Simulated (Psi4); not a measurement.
**MP2/def2-QZVPPD (density fitting, density fitting for correlation, sweep point 7) run of BH3Cl− (SMILES [BH3-]Cl)**

What is the energy change on altering one bond length of BH3Cl− at MP2/def2-QZVPPD (density fitting, density fitting for correlation, sweep point 7)? 

Program for the calculation: Psi4 1.11.

## (1) Starting point

BH3Cl− has 5 atoms, charge -1, and is taken as a singlet. As SMILES, `[BH3-]Cl`. The coordinates come from a GFN2-xTB relaxation.

Bond lengths: B1–Cl2 1.873 Å, B1–H3 1.208 Å, B1–H4 1.208 Å, B1–H5 1.208 Å. Angles: Cl2–B1–H3 106.7°, Cl2–B1–H4 106.7°, Cl2–B1–H5 106.7°, H3–B1–H4 112.0°, H3–B1–H5 112.2°, H4–B1–H5 112.1°.

## (2) The energy at MP2/def2-QZVPPD (density fitting, density fitting for correlation, sweep point 7)

bclh3.inp

```
memory 1600 MB

molecule system {
  -1 1
  B      0.15569454    -0.09046119     0.25687047
  Cl    -1.59844374     0.93815453    -2.63989070
  H      2.31128623    -0.48116207    -0.38374668
  H     -0.86946299    -1.98676356     1.00671380
  H      0.00094486     1.62023228     1.76007202
  units au
  symmetry c1
}

set {
  basis def2-QZVPPD
  reference rhf
  puream true
  scf_type df
  num_frozen_docc 6
}

energy('mp2')
```

Run with:

```bash
$ psi4 bclh3.inp bclh3.out -n 1
```

bclh3.out:

```text
Psi4 1.11 release

   => Loading Basis Set <=

    Name: DEF2-QZVPPD
    Role: ORBITAL
    Keyword: BASIS

         ---------------------------------------------------------
                                   SCF
                              RHF Reference
                        1 Threads,   1525 MiB Core
         ---------------------------------------------------------

  ==> Geometry <==

    Molecular point group: c1
    Full point group: C1

    Geometry (in Bohr), charge = -1, multiplicity = 1:

       Center              X                  Y                   Z               Mass
    ------------   -----------------  -----------------  -----------------  -----------------
         B            1.231732087048    -0.722194137006     2.034041789946    11.009305360000
         CL          -0.522406192952     0.306421582994    -0.862719380054    34.968852682000
         H            3.387323777048    -1.112895017006     1.393424639946     1.007825032230
         H            0.206574557048    -2.618496507006     2.783885119946     1.007825032230
         H            1.076982407048     0.988499332994     3.537243339946     1.007825032230

  Running in c1 symmetry.

  Rotational constants: A =      4.16713  B =      0.41831  C =      0.41826 [cm^-1]
  Rotational constants: A = 124927.41079  B =  12540.64392  C =  12539.01115 [MHz]
  Nuclear repulsion =   42.159747981441846

  Charge       = -1
  Multiplicity = 1
  Electrons    = 26
  Nalpha       = 13
  Nbeta        = 13

  ==> Algorithm <==

  SCF Algorithm Type is DF.
  DIIS enabled.
  MOM disabled.
  Fractional occupation disabled.
  Guess Type is SAD.
  Energy threshold   = 1.00e-08
  Density threshold  = 1.00e-08
  Integral threshold = 1.00e-12

  ==> Primary Basis <==

  Basis Set: DEF2-QZVPPD
    Blend: DEF2-QZVPPD
    Number of shells: 77
    Number of basis functions: 241
    Number of Cartesian functions: 289
    Spherical Harmonics?: true
    Max angular momentum: 4

   => Loading Basis Set <=

    Name: (DEF2-QZVPPD AUX)
    Role: JKFIT
    Keyword: DF_BASIS_SCF

  ==> Integral Setup <==

  DFHelper Memory: AOs need 0.123 GiB; user supplied 1.118 GiB.
  SCF_SUBTYPE=INCORE selected. In-core MEM_DF algorithm will be used.
  Using in-core AOs.

  ==> MemDFJK: Density-Fitted J/K Matrices <==

    J tasked:                   Yes
    K tasked:                   Yes
    wK tasked:                   No
    Memory [MiB]:              1144
    Algorithm:                 Core
    Schwarz Cutoff:           1E-12
    Mask sparsity (%):       1.0881
    Fitting Condition:        1E-10

   => Auxiliary Basis Set <=

  Basis Set: (DEF2-QZVPPD AUX)
    Blend: DEF2-UNIVERSAL-JKFIT
    Number of shells: 81
    Number of basis functions: 257
    Number of Cartesian functions: 304
    Spherical Harmonics?: true
    Max angular momentum: 4

  Minimum eigenvalue in the overlap matrix is 1.8030735124E-05.
  Reciprocal condition number of the overlap matrix is 1.7790206847E-06.
    Using symmetric orthogonalization.

  ==> Pre-Iterations <==

  SCF Guess: Superposition of Atomic Densities via on-the-fly atomic UHF (no occupation information).

   -------------------------
    Irrep   Nso     Nmo
   -------------------------
     A        241     241
   -------------------------
    Total     241     241
   -------------------------

  ==> Iterations <==

                           Total Energy        Delta E     RMS |[F,P]|

   @DF-RHF iter SAD:  -485.35463410061482   -4.85355e+02   0.00000e+00
   @DF-RHF iter   1:  -485.94325129022911   -5.88617e-01   1.35070e-03 DIIS/ADIIS
   @DF-RHF iter   2:  -485.99989327915733   -5.66420e-02   5.57311e-04 DIIS/ADIIS
   @DF-RHF iter   3:  -486.00849599171966   -8.60271e-03   9.95363e-05 DIIS
   @DF-RHF iter   4:  -486.00898133225269   -4.85341e-04   3.02709e-05 DIIS
   @DF-RHF iter   5:  -486.00906794667259   -8.66144e-05   5.47869e-06 DIIS
   @DF-RHF iter   6:  -486.00907010536281   -2.15869e-06   1.35033e-06 DIIS
   @DF-RHF iter   7:  -486.00907023518738   -1.29825e-07   3.70410e-07 DIIS
   @DF-RHF iter   8:  -486.00907024486457   -9.67719e-09   8.19903e-08 DIIS
   @DF-RHF iter   9:  -486.00907024555079   -6.86214e-10   1.84101e-08 DIIS
   @DF-RHF iter  10:  -486.00907024558660   -3.58114e-11   3.39252e-09 DIIS
  Energy and wave function converged.

  ==> Post-Iterations <==

    Orbital Energies [Eh]
    ---------------------

    Doubly Occupied:

       1A   -104.579748     2A    -10.306586     3A     -7.773469
       4A     -7.772756     5A     -7.772756     6A     -7.350581
       7A     -0.846465     8A     -0.476844     9A     -0.284096
      10A     -0.283911    11A     -0.260781    12A     -0.184805
      13A     -0.184660

    Virtual:

      14A      0.157378    15A      0.179645    16A      0.179652
      17A      0.190019    18A      0.253749    19A      0.253791
      20A      0.258155    21A      0.269104    22A      0.269105
      23A      0.323072    24A      0.332324    25A      0.341443
      26A      0.341489    27A      0.409087    28A      0.443182
      29A      0.447165    30A      0.447223    31A      0.454117
      32A      0.454127    33A      0.475297    34A      0.475375
      35A      0.479826    36A      0.482203    37A      0.517662
      38A      0.517746    39A      0.543193    40A      0.543240
      41A      0.578827    42A      0.578840    43A      0.587600
      44A      0.608838    45A      0.641560    46A      0.692849
      47A      0.692934    48A      0.728936    49A      0.738006
      50A      0.738110    51A      0.772852    52A      0.823094
      53A      0.823143    54A      0.851338    55A      0.851548
      56A      0.891699    57A      0.951371    58A      0.951454
      59A      1.000663    60A      1.036937    61A      1.037084
      62A      1.091173    63A      1.109728    64A      1.109842
      65A      1.134681    66A      1.180623    67A      1.259911
      68A      1.260279    69A      1.355424    70A      1.370287
      71A      1.370895    72A      1.461552    73A      1.461785
      74A      1.491705    75A      1.525346    76A      1.644070
      77A      1.666830    78A      1.684127    79A      1.684314
      80A      1.714226    81A      1.714401    82A      1.752638
      83A      1.754565    84A      1.754642    85A      1.807887
      86A      1.807965    87A      1.843779    88A      1.843973
      89A      1.854307    90A      1.871839    91A      1.871891
      92A      1.904752    93A      1.932644    94A      1.952814
      95A      1.953026    96A      2.000166    97A      2.171221
      98A      2.171810    99A      2.189520   100A      2.190133
     101A      2.206694   102A      2.433986   103A      2.507420
     104A      2.508018   105A      2.609720   106A      2.624274
     107A      2.772491   108A      2.773024   109A      2.851652
     110A      2.851807   111A      2.899533   112A      3.049745
     113A      3.049927   114A      3.102028   115A      3.102378
     116A      3.102853   117A      3.123585   118A      3.162296
     119A      3.175907   120A      3.177729   121A      3.218147
     122A      3.316158   123A      3.405617   124A      3.405674
     125A      3.500780   126A      3.706792   127A      3.706958
     128A      3.723445   129A      3.789158   130A      3.789523
     131A      3.821863   132A      3.878927   133A      3.879804
     134A      3.963684   135A      3.964208   136A      4.069733
     137A      4.074135   138A      4.074208   139A      4.095754
     140A      4.095998   141A      4.198020   142A      4.208120
     143A      4.208176   144A      4.265335   145A      4.265722
     146A      4.320876   147A      4.332775   148A      4.333050
     149A      4.403662   150A      4.417024   151A      4.613552
     152A      4.617999   153A      4.633195   154A      4.633482
     155A      4.651902   156A      4.696033   157A      4.696076
     158A      4.761458   159A      4.838338   160A      4.839498
     161A      4.883681   162A      4.955057   163A      4.956594
     164A      4.993269   165A      4.994240   166A      5.052831
     167A      5.069253   168A      5.069656   169A      5.172518
     170A      5.383444   171A      5.384154   172A      5.531656
     173A      5.532606   174A      5.533446   175A      5.691108
     176A      5.739172   177A      5.739454   178A      6.101427
     179A      6.418343   180A      6.620220   181A      6.620482
     182A      6.649105   183A      6.689710   184A      6.690414
     185A      6.887874   186A      7.250856   187A      7.252806
     188A      7.297010   189A      7.394420   190A      7.395231
     191A      7.467408   192A      7.667993   193A      7.721663
     194A      7.722348   195A      7.906522   196A      7.906646
     197A      7.948972   198A      8.027227   199A      8.027898
     200A      8.100423   201A      8.152786   202A      8.155250
     203A      8.362815   204A      8.719853   205A      8.748630
     206A      8.748784   207A      8.968830   208A      8.969398
     209A      9.004169   210A      9.047150   211A      9.048228
     212A      9.056378   213A      9.228464   214A      9.358790
     215A      9.358956   216A      9.380312   217A      9.381340
     218A      9.465822   219A      9.763115   220A      9.763769
     221A      9.765698   222A      9.845863   223A      9.848075
     224A     10.048148   225A     10.061361   226A     10.332027
     227A     10.332939   228A     11.553680   229A     11.665870
     230A     11.665930   231A     11.796660   232A     11.796775
     233A     12.209525   234A     21.090977   235A     30.278283
     236A     43.553935   237A     43.553943   238A     43.638445
     239A    100.677227   240A    105.119347   241A    531.040099

    Final Occupation by Irrep:
              A
    DOCC [    13 ]
    NA   [    13 ]
    NB   [    13 ]

  @DF-RHF Final Energy:  -486.00907024558660

   => Energetics <=

    Nuclear Repulsion Energy =             42.1597479814418463
    One-Electron Energy =                -760.1827235159928478
    Two-Electron Energy =                 232.0139052889644802
    Total Energy =                       -486.0090702455865994

Computation Completed

Properties will be evaluated at   0.000000,   0.000000,   0.000000 [a0]

Properties computed using the SCF density matrix

 Multipole Moments:

 ------------------------------------------------------------------------------------
     Multipole            Electronic (a.u.)      Nuclear  (a.u.)        Total (a.u.)
 ------------------------------------------------------------------------------------

 L = 1.  Multiply by 2.5417464519 to convert [e a0] to [Debye]
 Dipole X            :         -2.4825267            1.9486359           -0.5338909
 Dipole Y            :          1.4582436           -1.1446960            0.3135476
 Dipole Z            :         -4.1003398            3.2185326           -0.8818072
 Magnitude           :                                                    1.0774672

 ------------------------------------------------------------------------------------

	total time  =          2 seconds =       0.03 minutes

  //>>>>>>>>>>>>>>>>>>>>>>>>>>>>>>>>>>>//
  //               DFMP2               //
  //<<<<<<<<<<<<<<<<<<<<<<<<<<<<<<<<<<<//

   => Loading Basis Set <=

    Name: (DEF2-QZVPPD AUX)
    Role: RIFIT
    Keyword: DF_BASIS_MP2

	 --------------------------------------------------------
	                          DF-MP2
	      2nd-Order Density-Fitted Moller-Plesset Theory
	              RMP2 Wavefunction,   1 Threads

	 --------------------------------------------------------

   => Auxiliary Basis Set <=

  Basis Set: (DEF2-QZVPPD AUX)
    Blend: DEF2-QZVPPD-RI
    Number of shells: 139
    Number of basis functions: 535
    Number of Cartesian functions: 696
    Spherical Harmonics?: true
    Max angular momentum: 5

	 --------------------------------------------------------
	                 NBF =   241, NAUX =   535
	 --------------------------------------------------------
	   CLASS    FOCC     OCC    AOCC    AVIR     VIR    FVIR
	   PAIRS       6      13       7     228     228       0
	 --------------------------------------------------------

	-----------------------------------------------------------
	 ==================> DF-MP2 Energies <====================
	-----------------------------------------------------------
	 Reference Energy          =    -486.0090702455865994 [Eh]
	 Singles Energy            =      -0.0000000000000000 [Eh]
	 Same-Spin Energy          =      -0.0773089713265915 [Eh]
	 Opposite-Spin Energy      =      -0.2931660416485007 [Eh]
	 Correlation Energy        =      -0.3704750129750923 [Eh]
	 Total Energy              =    -486.3795452585616772 [Eh]
	-----------------------------------------------------------
	 ================> DF-SCS-MP2 Energies <==================
	-----------------------------------------------------------
	 SCS Same-Spin Scale       =       0.3333333333333333 [-]
	 SCS Opposite-Spin Scale   =       1.2000000000000000 [-]
	 SCS Same-Spin Energy      =      -0.0257696571088638 [Eh]
	 SCS Opposite-Spin Energy  =      -0.3517992499782009 [Eh]
	 SCS Correlation Energy    =      -0.3775689070870648 [Eh]
	 SCS Total Energy          =    -486.3866391526736379 [Eh]
	-----------------------------------------------------------

	total time  =          0 seconds =       0.00 minutes

    Psi4 run time: 0:00:02.81
```

Run time: 3.9 s. Hardware: 1 thread of Intel Xeon Platinum 8488C (Sapphire Rapids), shared host; peak memory 0.48 GiB.

(Part 1 of 2 ends here.)
